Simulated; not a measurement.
Born–Oppenheimer molecular dynamics of BClH₃N (6 atoms, charge 0, multiplicity 1). It starts from a relaxed structure.

Method: RKS PBE0-D4/def2-SVP.

```yaml
ensemble: NVT, Langevin thermostat
time_step: 2.5 fs
steps_asked: 40
set_temperature: 1000 K
friction: 0.001 /fs
seed: 198276
```

First frame:

```xyz
6
Properties=species:S:1:pos:R:3
B 0.052 -0.063 -0.060
H -0.024 -0.569 1.031
N 1.254 -0.010 -0.747
H 2.110 -0.391 -0.366
H 1.351 0.408 -1.664
Cl -1.409 0.625 -0.789
```

Question: What does the run give?

Answer: All steps were run.

```yaml
steps_done: 40
time_covered: 100 fs
mean_temperature_over_the_second_half: 365449 K
spread_of_the_potential_energy_over_the_second_half: 176.2 meV per atom
mean_potential_energy_of_the_second_half_above_the_start: 3976.3 meV per atom
```

The temperature shot up to 410000 K, far beyond the bath's, so the integration failed: the time step of 2.5 fs is too long for the fastest motions that this run met, and the later frames carry no physical meaning.

Question: What happens to the structure?

Answer: Parted: B1–H2 1.20 → 5.42 Å, B1–N3 1.39 → 5.03 Å, B1–Cl6 1.77 → 3.09 Å, N3–H4 1.01 → 166.07 Å, N3–H5 1.01 → 33.45 Å. Joined: H2–N3 2.26 → 1.27 Å. It ends as B + Cl + H + H + HN. Pairs count as bonded within 1.25 times the sum of covalent radii (0.12 Å more for H–H). This is one draw of velocities; another would differ in detail.

Question: How do temperature and energy run in time?

Answer: 
| time (fs) | T (K) | potential energy less start (eV) |
| --- | --- | --- |
| 0.0 | 833 | 0.000 |
| 5.0 | 849 | 1.385 |
| 10.0 | 1163 | 0.847 |
| 15.0 | 12745 | 6.113 |
| 20.0 | 8677 | 8.469 |
| 25.0 | 7952 | 10.462 |
| 30.0 | 94646 | 22.627 |
| 35.0 | 402057 | 18.981 |
| 40.0 | 398597 | 19.522 |
| 45.0 | 395356 | 18.906 |
| 50.0 | 388923 | 20.939 |
| 55.0 | 383482 | 22.331 |
| 60.0 | 379392 | 22.939 |
| 65.0 | 372889 | 24.269 |
| 70.0 | 370273 | 23.880 |
| 75.0 | 363731 | 24.765 |
| 80.0 | 359582 | 24.633 |
| 85.0 | 355167 | 24.549 |
| 90.0 | 352804 | 24.744 |
| 95.0 | 349322 | 24.122 |
| 100.0 | 346087 | 24.444 |

The run took 65 s on 1 thread of Arm Neoverse V2, on a shared host, peak memory 0.12 GiB.
